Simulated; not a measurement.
Consider the formal exchange of groups at a C–Si bond: `C[Si]N` + `CC1=NC1` → `CC1=NC1C` + `N[SiH]`.

Program: an electronic-structure code. Geometries: PBE0-D4/def2-TZVP. ΔE: electronic, gas phase. CCSD(T)/CBS adds triple-zeta CCSD(T) − MP2 to the extrapolated MP2 energy (def2 sets, frozen cores). This one scheme is used for every species. Functionals use def2-TZVPP. B3LYP here is the variant with VWN-RPA as its local correlation; programs differ in this. One conformer a species, not always the lowest.

(1) Is it downhill or uphill in electronic energy at CCSD(T)/CBS, and by how much? (Best estimate.)

(2) What do these levels give: PBE-D4, PBE0-D4, B3LYP-D4, ωB97M-V, B2PLYP, PBE, B3LYP, SCS-MP2/def2-TZVPP, CCSD/def2-TZVPP, HF/def2-QZVPP, MP2/def2-QZVPP, MP2/CBS(def2)? (An estimate is asked.)

Largest T1 diagnostic among the species: 0.015.

Answers

(1) Computed: Uphill: ΔE = +29.4 kJ/mol.

(2) Computed: PBE-D4 30.0, PBE0-D4 29.2, B3LYP-D4 28.8, ωB97M-V 30.0, B2PLYP 28.9, PBE 30.4, B3LYP 29.1, SCS-MP2/def2-TZVPP 25.7, CCSD/def2-TZVPP 26.4, HF/def2-QZVPP 24.2, MP2/def2-QZVPP 30.2, MP2/CBS(def2) 31.1 kJ/mol.

In def2-TZVPP, CCSD(T) changes the Hartree–Fock value by +3.2 kJ/mol (the triples alone add +0.5 kJ/mol) and MP2 changes it by +4.9 kJ/mol.

Wall-clock times of runs on species here (5 to 12 atoms): PBE-D4/def2-TZVPP single point (4 runs), 1 to 2.3 s each on 2 to 4 threads; PBE0-D4/def2-TZVP vibrational analysis (3 runs), 22 to 93 s each on 2 threads. They ran on various AMD EPYC and Arm Neoverse processors (where recorded). Some hosts were shared with other jobs. The program was a development build.
